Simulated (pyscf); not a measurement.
Structures and frequencies: ωB97X-D3(BJ)/def2-SVP in PySCF.

### Question
H₃Si–O–Ti(Cl)(Cl)–Cl + hydrogen (H₂) → Cl–TiH(Cl)–Cl + silanol (HO–SiH₃)
Surface: singlet. Broken: O–Ti, H–H. Formed: H–Ti, H–O. Give ΔE‡ and ΔE from ωB97M-D3(BJ)/def2-TZVP, relative to the separated reactants.

### Answer
ΔE‡ = 1.80 eV, ΔE = +1.69 eV. Zero-point energy shifts the barrier by +0.12 eV. It is a four-centre exchange, with an imaginary mode of 1331i cm⁻¹. On the product side the descent ends in an adduct with a O–Ti contact, 0.71 eV under the separated species and 0.62 eV under the saddle at ωB97X-D3(BJ)/def2-TZVP. What is counted as broken (O–Ti) persists as a longer contact in the product adduct; parting that adduct is a step of its own. At the saddle there is also a short H–Ti contact that neither side keeps. One saddle was located; it need not be the lowest between these sides.
